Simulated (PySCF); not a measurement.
Multinuclear NMR of C3H5F

Structure with atom numbers: `[F:1][CH:2]1[CH2:3][CH2:4]1` (H(Xn): hydrogen on atom n). Ha(C3), Ha(C4) are cis to F1 on the ring; Hb(C3), Hb(C4) are trans to F1 on the ring.

Method: coordinates at the GFN2-xTB level, shieldings: GIAO PBE0/pcSseg-1, J: B3LYP/pcJ-1, in PySCF (single conformer, relativity neglected, one averaged value for each set of equivalent atoms, isolated molecule).

Problem. Predict the 19F NMR data.

Solution. 
```
atoms                environment  σ (ppm)  δ (ppm)
   F1  fluorine on an sp3 carbon    408.5   -208.0
```

Shieldings were converted by a linear fit to measured shifts: 19F: δ = 146.13 − 0.903σ +14.6 on sp3 carbon (rms 6.0 ppm, 223 shifts, 7.0 ppm with the 5 outliers that the fit left out vs CFCl3, solution or neat liquid). Occasional misses reach two or three times the rms, and more in compound classes unlike the fitted ones. Couplings are scaled by factors fitted to measured values: 2J(H,H) × 0.95 (rms 1.3 Hz), 3J(H,H) × 0.92 (rms 0.5 Hz), 1J(C,F) × 0.77 (rms 8.7 Hz), 2J(C,F) × 1.14 (rms 1.9 Hz, 10.1 with 1 outliers); all others are unscaled and can be 10–30 % off.

Couplings (the largest are listed; each averaged over equivalent pairs): 1J(F1,C2) = -217.4 Hz, 2J(F1,H(C2)) = 70.1 Hz, 2J(F1,C3) = 9.7 Hz, 3J(F1,Ha(C3)) = 20.0 Hz, 3J(F1,Hb(C3)) = 8.2 Hz.

On a 300 MHz spectrometer 19F resonates near 282.3 MHz, so 1 ppm is 282.3 Hz.

Wall time of the runs with 9 atoms in the input: PBE0/pcSseg-1 NMR shielding, 6.7 s; B3LYP/pcJ-1 indirect spin-spin coupling, 18 s. They ran on one thread (processor not recorded). Each time covers all that its run computed.
